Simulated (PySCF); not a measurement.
Method used: core-valence-separated Tamm–Dancoff BHandHLYP/aug-pcX-1 (pcseg-1 on H) in PySCF, non-relativistic, gas phase, PBE0-D3(BJ)/def2-SVP geometry. BHandHLYP without relativity tends to put these K edges a few eV too low, so spacings mean more than positions.

Main lines of an unknown, eV (oscillator strength): C K: 283.9 (0.114), 284.3 (0.127), 285.6 (0.026), 286.1 (0.032); N K: 400.0 (0.041), 400.6 (0.020). Listed: the first five lines at most of each edge with a tenth or more of its strongest line's intensity; roots within 0.03 eV on the same or equivalent atoms are summed. Only the lowest roots were sought, and the top ones are left out.

Question: Which candidate gives them?
A. `[C-]#[N+]CC=C`
B. `N#CC1CC1`
C. `C(/C)=C/C#N`
D. `[nH]1cccc1`

Answer: D. 

- `c1cc[nH]c1`: C K: 283.9 (0.114), 284.3 (0.127), 285.6 (0.026), 286.1 (0.032); N K: 400.0 (0.041), 400.6 (0.020). First C line listed at 283.9 eV, hole on the aromatic CH carbon (1s→π*); first N line listed at 400.0 eV, hole on the pyrrole-type nitrogen (1s→π*).
- `C/C=C\C#N`: C K: 282.3 (0.067), 283.1 (0.044), 283.7 (0.045), 284.0 (0.064), 285.8 (0.009); N K: 396.8 (0.055), 397.3 (0.064), 402.5 (0.009). First C line listed at 282.3 eV, hole on the alkene CH carbon (1s→π*); first N line listed at 396.8 eV, hole on the nitrile nitrogen (1s→π*).
- `[C-]#[N+]CC=C`: C K: 282.5 (0.060), 282.8 (0.063), 283.2 (0.081), 283.3 (0.080), 286.0 (0.010); N K: 398.7 (0.093). First C line listed at 282.5 eV, hole on the terminal =CH2 carbon (1s→π*); first N line listed at 398.7 eV, hole on the isocyanide nitrogen (1s→π*).
- `N#CC1CC1`: C K: 284.0 (0.062), 284.2 (0.063), 286.1 (0.065), 286.2 (0.051), 286.6 (0.011); N K: 397.1 (0.064), 397.5 (0.061), 402.5 (0.007). First C line listed at 284.0 eV, hole on the nitrile carbon (1s→π*); first N line listed at 397.1 eV, hole on the nitrile nitrogen (1s→π*).

One conformer each; other structures than these candidates weren't tested.

Cost: 4 timed runs behind this (inputs of 10 atoms) took 9.6 to 24 s of wall time each, on one thread of Arm Neoverse N1 or Arm Neoverse V1 (where recorded). Some hosts were shared with other jobs, which can slow a run.
